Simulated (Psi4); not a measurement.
# NH (imidogen): U-wB97X-V/aug-cc-pVTZ

What is the vertical electron affinity of NH (imidogen) at U-wB97X-V/aug-cc-pVTZ? 

Program for the calculation: Psi4 1.11.

## Step 1: Starting point

NH has 2 atoms, charge 0, and is taken as a triplet. SMILES: `[NH]`. The bond length is the measured one.

Bond lengths: N1–H2 1.036 Å.

## Step 2: The energy at U-wB97X-V/aug-cc-pVTZ

input.json

```json
{
  "schema_name": "qcschema_input",
  "schema_version": 1,
  "molecule": {
    "schema_name": "qcschema_molecule",
    "schema_version": 2,
    "symbols": ["N", "H"],
    "geometry": [0.0, 0.0, 0.0, 0.0, 0.0, 1.95815311],
    "molecular_charge": 0,
    "molecular_multiplicity": 3,
    "fix_symmetry": "c1",
    "fix_com": true,
    "fix_orientation": true
  },
  "driver": "energy",
  "model": {
    "method": "wb97x-v",
    "basis": "aug-cc-pVTZ"
  },
  "keywords": {
    "reference": "uks",
    "puream": true,
    "e_convergence": 1e-09,
    "d_convergence": 1e-08,
    "scf_type": "pk",
    "dft_radial_points": 99,
    "dft_spherical_points": 590,
    "maxiter": 100
  }
}
```

Run with:

```console
$ psi4 --qcschema input.json -n 1 --memory 1600MB
```

stdout:

```text
[...]
  Running in c1 symmetry.
[...]
  Nuclear repulsion =    3.574797069877748
[...]
  Multiplicity = 3
[...]
  Nalpha       = 5
  Nbeta        = 3
[...]
    Number of basis functions: 69
[...]
   @UKS iter   1:   -55.19805710600902   -6.86211e-01   3.17948e-03 ADIIS/DIIS
[...]
   @UKS iter  10:   -55.22104866342021   -2.94165e-12   4.09644e-09 DIIS
[...]
   @S^2 Observed:                2.005620878E+00
[...]
    Orbital Energies [Eh]
    ---------------------
    Alpha Occupied:
       1A    -14.488891     2A     -0.974843     3A     -0.518705
       4A     -0.447900     5A     -0.447900
    Alpha Virtual:
       6A      0.030093     7A      0.123863     8A      0.125303
       9A      0.125303    10A      0.150558    11A      0.223342
      12A      0.255924    13A      0.255924    14A      0.384429
      15A      0.429122    16A      0.429122    17A      0.473060
      18A      0.528707    19A      0.528707    20A      0.693639
      21A      0.693639    22A      0.707729    23A      0.734253
      24A      0.879547    25A      0.879548    26A      0.903288
[...]
  @UKS Final Energy:   -55.22104866342021
   => Energetics <=
    Nuclear Repulsion Energy =              3.5747970698777483
    One-Electron Energy =                 -81.6027251878096820
    Two-Electron Energy =                  27.7577745603050374
    DFT Exchange-Correlation Energy =      -4.9853637485325759
    Empirical Dispersion Energy =           0.0000000000000000
    VV10 Nonlocal Energy =                  0.0344686427392699
    Total Energy =                        -55.2210486634202056
  UHF NO Occupations:
  HONO-2 :    3  A 1.9982099
  HONO-1 :    4  A 1.0000000
[...]
 Multipole Moments:
 ------------------------------------------------------------------------------------
     Multipole            Electronic (a.u.)      Nuclear  (a.u.)        Total (a.u.)
 ------------------------------------------------------------------------------------
 L = 1.  Multiply by 2.5417464519 to convert [e a0] to [Debye]
 Dipole X            :         -0.0000000            0.0000000           -0.0000000
 Dipole Y            :         -0.0000000            0.0000000           -0.0000000
 Dipole Z            :         -1.3497298            1.9581531            0.6084234
 Magnitude           :                                                    0.6084234
[...]
```

The result, in JSON:

```text
{
 "driver": "energy",
 "model": {
  "method": "wb97x-v",
  "basis": "aug-cc-pVTZ"
 },
 "success": true,
 "return_result": -55.221048663420206,
 "properties": {
  "calcinfo_nbasis": 69,
  "calcinfo_nmo": 69,
  "calcinfo_nalpha": 5,
  "calcinfo_nbeta": 3,
  "calcinfo_natom": 2,
  "nuclear_repulsion_energy": 3.5747970698777483,
  "return_energy": -55.221048663420206,
  "scf_one_electron_energy": -81.60272518780968,
  "scf_two_electron_energy": 27.757774560305037,
  "scf_vv10_energy": 0.034468642739269924,
  "scf_xc_energy": -4.985363748532576,
  "scf_dipole_moment": [-6.539263252986681e-16, -3.3205435853670225e-15, 0.6084233599668776],
  "scf_total_energy": -55.221048663420206,
  "scf_iterations": 10
 }
}
```

Wall time 25 s (1 thread of Intel Xeon Platinum 8259CL at 2.50GHz (Skylake/Cascade Lake), shared host); peak memory 0.52 GiB.

## Step 3: The doublet anion

run_ase.py

```python
import numpy as np
from ase.calculators.psi4 import Psi4
from ase import Atoms

atoms = Atoms(['N', 'H'], positions=[
    [0.000000, 0.000000, 0.000000],
    [0.000000, 0.000000, 1.036210],
])
calc = Psi4(atoms=atoms, method='wb97x-v', basis='aug-cc-pVTZ', memory='1600MB', num_threads=1, charge=-1, multiplicity=2, label='hn', reference='uks')
calc.psi4.set_options({'puream': True, 'e_convergence': 1e-09, 'd_convergence': 1e-08, 'scf_type': 'pk', 'dft_radial_points': 99, 'dft_spherical_points': 590, 'maxiter': 100})
atoms.calc = calc

print(f'energy: {atoms.get_potential_energy():.6f} eV')
```

Run with:

```console
$ python run_ase.py
```

hn.dat:

```text
[...]
  Running in c1 symmetry.
[...]
  Nuclear repulsion =    3.574797072687968
[...]
  Multiplicity = 2
[...]
  Nalpha       = 5
  Nbeta        = 4
[...]
    Number of basis functions: 69
[...]
   @UKS iter   1:   -55.01333225778820   -5.01486e-01   9.31430e-03 ADIIS/DIIS
[...]
   @UKS iter  13:   -55.23271337351230   -1.37206e-11   5.27839e-09 DIIS
[...]
   @S^2 Observed:                7.570879685E-01
[...]
    Orbital Energies [Eh]
    ---------------------
    Alpha Occupied:
       1A    -14.113366     2A     -0.597671     3A     -0.172645
       4A     -0.090531     5A     -0.041672
    Alpha Virtual:
       6A      0.168020     7A      0.294152     8A      0.305033
       9A      0.313458    10A      0.340996    11A      0.432205
      12A      0.455418    13A      0.459393    14A      0.609492
      15A      0.676944    16A      0.677180    17A      0.710933
      18A      0.763953    19A      0.773011    20A      0.965542
      21A      0.968910    22A      0.987430    23A      0.998033
      24A      1.129227    25A      1.129623    26A      1.152552
[...]
  @UKS Final Energy:   -55.23271337351230
   => Energetics <=
    Nuclear Repulsion Energy =              3.5747970726879683
    One-Electron Energy =                 -84.4372453318311784
    Two-Electron Energy =                  30.6497742029383176
    DFT Exchange-Correlation Energy =      -5.0576332497695464
    Empirical Dispersion Energy =           0.0000000000000000
    VV10 Nonlocal Energy =                  0.0375939324621305
    Total Energy =                        -55.2327133735123041
  UHF NO Occupations:
  HONO-2 :    3  A 1.9991603
  HONO-1 :    4  A 1.9977086
[...]
 Multipole Moments:
 ------------------------------------------------------------------------------------
     Multipole            Electronic (a.u.)      Nuclear  (a.u.)        Total (a.u.)
 ------------------------------------------------------------------------------------
 L = 1.  Multiply by 2.5417464519 to convert [e a0] to [Debye]
 Dipole X            :          0.0000000            0.0000000            0.0000000
 Dipole Y            :          0.0000000            0.0000000            0.0000000
 Dipole Z            :         -0.4357286            0.9063969            0.4706683
 Magnitude           :                                                    0.4706683
[...]
```

The script printed:

```text
energy: -1502.958685 eV
```

It took 31 s on 1 thread of Intel Xeon Platinum 8259CL at 2.50GHz (Skylake/Cascade Lake), shared host; peak memory 0.54 GiB.

## Step 4: What came out

Level: U-wB97X-V/aug-cc-pVTZ.

| quantity | value |
| --- | --- |
| triplet NH: total energy | -55.22105 Eh |
| triplet NH: dipole moment | 1.55 D |
| triplet NH: HOMO energy (highest over α and β) | -12.19 eV |
| triplet NH: LUMO energy (lowest over α and β) | -0.48 eV |
| triplet NH: ⟨S²⟩ | 2.006 |
| doublet anion: total energy | -55.23271 Eh |
| doublet anion: HOMO energy (highest over α and β) | -0.43 eV |
| doublet anion: LUMO energy (lowest over α and β) | 4.57 eV |
| doublet anion: ⟨S²⟩ | 0.757 |
| vertical electron affinity (to the doublet anion) | 0.317 eV |

In words: At fixed nuclei the extra electron is bound by 0.32 eV (7.3 kcal/mol).
